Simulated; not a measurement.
**triplet BSiH5: levels of theory compared**

Wanted: a comparison of 6 runs (U-r2SCAN0/STO-3G, U-wB97X/STO-3G, UB2PLYP/STO-3G, UPBE0/STO-3G, UCCSDT/STO-3G, UCCSDTQ/STO-3G) of triplet BSiH5. 

The calculation is run with an electronic-structure code.

49 further runs of the same task are left out: 1 that didn't finish, 48 set aside as unsound or not needed.

### Step 1. The structure to begin with

BSiH5 has 7 atoms, charge 0, and is taken as a triplet. As SMILES of the parent species, `[H]B([H])[SiH3]`. The shape is that of a GFN2-xTB optimisation. That shape belongs to the parent species and isn't relaxed for this state.

Bond lengths: B1–Si4 1.956 Å, B1–H2 1.170 Å, B1–H3 1.170 Å, Si4–H5 1.472 Å, Si4–H6 1.472 Å, Si4–H7 1.474 Å. Angles: B1–Si4–H5 115.1°, B1–Si4–H6 115.2°, B1–Si4–H7 111.4°, H2–B1–Si4 121.7°, H3–B1–Si4 121.7°, H5–Si4–H6 104.4°, H5–Si4–H7 104.9°, H6–Si4–H7 104.9°, H2–B1–H3 116.6°.

### Step 2. The energy at U-r2SCAN0/STO-3G (run 1)

molecule.yaml reads:

```yaml
crystal:
  periodic: [false, false, false]
  atoms:
    - {symbol: B, position_ang: [0.595540, 1.038560, 0.005960]}
    - {symbol: H, position_ang: [1.765140, 1.076930, 0.027400]}
    - {symbol: H, position_ang: [0.039220, 2.066980, -0.048000]}
    - {symbol: Si, position_ang: [-0.377680, -0.657970, 0.018400]}
    - {symbol: H, position_ang: [-1.713750, -0.605710, 0.632990]}
    - {symbol: H, position_ang: [0.300530, -1.764180, 0.713070]}
    - {symbol: H, position_ang: [-0.608990, -1.154610, -1.349820]}
basis:
  gaussian: {orbitals: STO-3G}
magnetization: {spin_polarized: true, initial_magnetization: 2}
hamiltonian: {xc: {name: r2SCAN0}}
accuracy: high
```

Launch:

```
$ dft run molecule.yaml --threads 1 --pin off --max-ram 2610MiB --events-out events.jsonl --progress --plain --runs-dir runs
```

The log of the run:

```text
Warning: RAYON_NUM_THREADS=1 ignored (pool sized by the plan → 1); use --threads N
Functional definition: r2SCAN0
  name "r2SCAN0"
  parameter a = 0.25
  parameter k0 = 0.174
  parameter k1 = 0.065
  parameter a1 = 4.9479
  exchange = (1 - a)*r2scan_x(k0 = k0, k1 = k1, a1 = a1) + a*exact_x
  correlation = r2scan_c
333 factors; integrals over basis functions are off by at most 1.3e-8 eV
mean field evaluation 1: about -8527.5268 eV, gradient 1.1e1 eV
mean field evaluation 2: about -8528.2240 eV, gradient 5.6e0 eV
mean field evaluation 4: about -8528.4733 eV, gradient 1.8e-1 eV
mean field evaluation 8: about -8528.4215 eV, gradient 2.2e-3 eV
mean field evaluation 16: about -8528.4215 eV, gradient 1.3e-5 eV
mean field -8528.42150025 eV, -313.4137093624 hartree, gradient 2.3e-8 eV, S^2 2.004758; 2 other end points of the search recorded, 0 dependent functions left out
reference -8528.42150102 eV, -313.4137093908 hartree; 13, 11 occupied and 6, 8 virtual orbitals, 333 factors
Total energy: -8528.42150102 eV, -313.4137093908 hartree
```

It took 5.1 s on 1 thread of Arm Neoverse V2, shared host; peak memory 0.24 GiB.

### Step 3. A single-point energy at U-wB97X/STO-3G (run 2)

Edit molecule.yaml of step 2 so:

```diff
@@ -11,5 +11,10 @@
 basis:
-  gaussian: {orbitals: STO-3G}
-magnetization: {spin_polarized: true, initial_magnetization: 2}
-hamiltonian: {xc: {name: r2SCAN0}}
+  gaussian:
+    orbitals: STO-3G
+total_charge: 0
+magnetization:
+  spin_polarized: true
+  initial_magnetization: 2
+hamiltonian:
+  xc: {name: wB97X}
 accuracy: high
```

Launch:

```
$ dft run molecule.yaml --threads 1 --pin off --max-ram 2610MiB --events-out events.jsonl --progress --plain --runs-dir runs
```

The log of the run, cut to the lines that bear on the results:

```text
Warning: RAYON_NUM_THREADS=1 ignored (pool sized by the plan → 1); use --threads N
Functional definition: wB97X
  name "wB97X"
[...]
      + exact_x_lr(omega)
[...]
      + integral(e_c_pw_opposite_spin*poly(b97_u_opposite, 1, cos1, cos2, cos3, cos4))
333 factors; integrals over basis functions are off by at most 1.3e-8 eV
163 factors; integrals over basis functions are off by at most 1.4e-9 eV
[...]
mean field -8528.94307617 eV, -313.4328769241 hartree, gradient 1.7e-8 eV, S^2 2.002779; 2 other end points of the search recorded, 0 dependent functions left out
reference -8528.94307433 eV, -313.4328768565 hartree; 13, 11 occupied and 6, 8 virtual orbitals, 333 factors
Total energy: -8528.94307433 eV, -313.4328768565 hartree
```

Run time: 12 s. Hardware: 1 thread of Arm Neoverse V2, shared host; peak memory 0.44 GiB.

Runs 3 to 5 aren't shown in full; the table further down has their settings and results.

### Step 4. A single-point energy at UCCSDTQ/STO-3G (run 6)

job.yaml reads:

```yaml
basis:
  gaussian:
    orbitals: STO-3G
crystal:
  periodic: [false, false, false]
  atoms:
    - {symbol: B, position_ang: [0.595540, 1.038560, 0.005960]}
    - {symbol: H, position_ang: [1.765140, 1.076930, 0.027400]}
    - {symbol: H, position_ang: [0.039220, 2.066980, -0.048000]}
    - {symbol: Si, position_ang: [-0.377680, -0.657970, 0.018400]}
    - {symbol: H, position_ang: [-1.713750, -0.605710, 0.632990]}
    - {symbol: H, position_ang: [0.300530, -1.764180, 0.713070]}
    - {symbol: H, position_ang: [-0.608990, -1.154610, -1.349820]}
magnetization:
  spin_polarized: true
  initial_magnetization: 2
correlation:
  method: ccsdtq
  frozen_orbitals: {B: 1, H: 0, Si: 5}
accuracy: high
scf:
  omitted_lower_state_checks: [cluster_reference, increment]
```

Launch:

```
$ dft run job.yaml --threads 1 --pin off --max-ram 2610MiB --events-out events.jsonl --progress --plain --runs-dir runs
```

The log of the run, cut to the lines that bear on the results:

```text
Warning: RAYON_NUM_THREADS=1 ignored (pool sized by the plan → 1); use --threads N
Functional definition: HF
  name "HF"
[...]
333 factors; integrals over basis functions are off by at most 1.3e-8 eV
[...]
mean field -8508.03317832 eV, -312.6644523513 hartree, gradient 9.1e-8 eV, S^2 2.008059; 0 other end points of the search recorded, 0 dependent functions left out
6 core orbitals not correlated: weight in the atoms' cores, before any rotation towards them, 0.999 or more for the frozen orbitals, at most 0.000 for the correlated occupied ones
reference -8508.03317832 eV, -312.6644523513 hartree; 7, 5 occupied and 6, 8 virtual orbitals, 333 factors
second order -1.81549353 eV of doubles, -0.00000000 eV of singles
cycle   1  -2.39670850 eV  change   -5.8e-1 eV  update   6.6e-2
[...]
cycle  29  -2.78754776 eV  change  -5.9e-10 eV  update   1.1e-9
Total energy: -8510.82072609 eV, -312.7668928422 hartree
Checks for a lower state left out: cluster_reference, increment
```

Run time: 25 s. Hardware: 1 thread of Arm Neoverse V2, shared host; peak memory 0.23 GiB.

### Step 5. All runs side by side

```
run             level  frozen core orbitals  energy (Eh)   ⟨S²⟩  wall time
  1  U-r2SCAN0/STO-3G                     –  -313.413709  2.005      5.1 s
  2    U-wB97X/STO-3G                     –  -313.432877  2.003       12 s
  3    UB2PLYP/STO-3G                     6  -313.235279  2.003      2.3 s
  4      UPBE0/STO-3G                     –  -313.288752  2.003      2.1 s
  5     UCCSDT/STO-3G                     6  -312.766888  2.008     0.68 s
  6    UCCSDTQ/STO-3G                     6  -312.766893  2.008       25 s
```

### Step 6. What came out

| quantity | value |
| --- | --- |
| run 6: total energy | -312.76689 Eh |
| run 6: correlation energy (6 core orbitals frozen) | -102.4 mEh |
| run 6: ⟨S²⟩ of the reference determinant | 2.008 |
| run 6: T1 diagnostic | 0.009 |

Totals of different functionals can't be ranked against each other. In runs 1, 2, 3, 4, 5, 6 the basis is minimal, so the values are rough. All runs together took 47 s, the longest 25 s.
